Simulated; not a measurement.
Bulk modulus (GPa) of solids drawn from the class of oxides, at two levels: PBE (plane waves, PAW), and PBE-D4 (plane waves, PAW).

| solid | PBE | PBE-D4 | shift (%) |
|---|---|---|---|
| rutile PbO2 | 106 | 118 | +11.3 |
| stishovite (SiO2) | 258 | 278 | +7.8 |
| rutile TiO2 | 202 | 212 | +5.0 |
| rutile CrO2 | 230 | 245 | +6.5 |
| α-quartz (SiO2) | 31.7 | 33.3 | +5.0 |
| corundum (α-Al2O3) | 230 | 240 | +4.3 |
| rock-salt CdO | 126 | 135 | +7.1 |
| SiO2 (P4₁2₁2, No. 92) | 15.6 | 15.3 | -1.9 |
| cuprite Ag2O | 70.2 | 78.8 | +12.3 |
| corundum Ga2O3 (metastable phase) | 199 | 211 | +6.0 |

The shifts run from -1.9 % to +12.3 %, with a median of +6.3 %.

Of 10 rows, PBE-D4 is the larger in 9 and the smaller in 1.

Database compounds that came out metallic weren't drawn.

The program's runs of these crystals have no spin polarisation, but for rutile CrO2.

Density-functional runs with spin start from parallel moments for rutile CrO2.

Spin–orbit coupling is left out, also for the solids with elements from indium on (rutile PbO2); its size isn't shown.

In the program's fits of the non-cubic solids, shape and atoms are relaxed at each volume.

Each level is taken at its own relaxed cell. Caveats: the gap of the solid is closed in this run (PBE: rock-salt CdO, cuprite Ag2O; PBE-D4: rock-salt CdO). The program's density-functional and Hartree–Fock values are scalar-relativistic unless marked +SOC, with PAW data made under PBE.
